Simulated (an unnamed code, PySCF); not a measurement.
Species: pyrazole, C3H4N2, charge 0, multiplicity 1. 
Geometry from a B3LYP-D3(BJ)/def2-TZVP (unnamed code) optimisation:
SMILES: [nH]1cccn1
```xyz
9

C     -0.7384     0.9406    -0.0018
C     -1.0775    -0.4274     0.0514
N      0.0004    -1.2019     0.0361
N      1.0299    -0.3398    -0.0267
C      0.6375     0.9556    -0.0515
H     -1.3984     1.7901    -0.0037
H     -2.0566    -0.8757     0.0999
H      1.9675    -0.7000    -0.0494
H      1.3452     1.7654    -0.1011
```


Quantity: enthalpy of formation at 298 K (from the atomisation energy, B3LYP-D3(BJ)/def2-TZVP harmonic zero-point and thermal terms from PySCF, and the atoms' enthalpies of formation in the G2/97 table; no spin-orbit terms, and no core term in the frozen-core levels), in eV. Correlated levels leave the core frozen unless marked. UHF or UKS for open shells. No spin-orbit coupling. No relativistic terms. The coupled-cluster limit lacks core correlation, which all-electron functionals hold. Basis-set limits of correlation are two-point, X^-3; Hartree-Fock from the larger set (for Q and 5 zeta extrapolated as (X+1)exp(-9√X)).

| level | program | enthalpy of formation at 298 K (eV) |
|---|---|---|
| B3LYP/def2-TZVPD | unnamed code | 1.86 |
| PBE0/def2-SVP | unnamed code | 0.72 |

### Question
Estimate the value at CCSD(T)/CBS(cc-pVQZ,cc-pV5Z) as computed with the unnamed code.

### Answer
2.01 eV, so PBE0/def2-SVP differs from it by -1.29 eV.
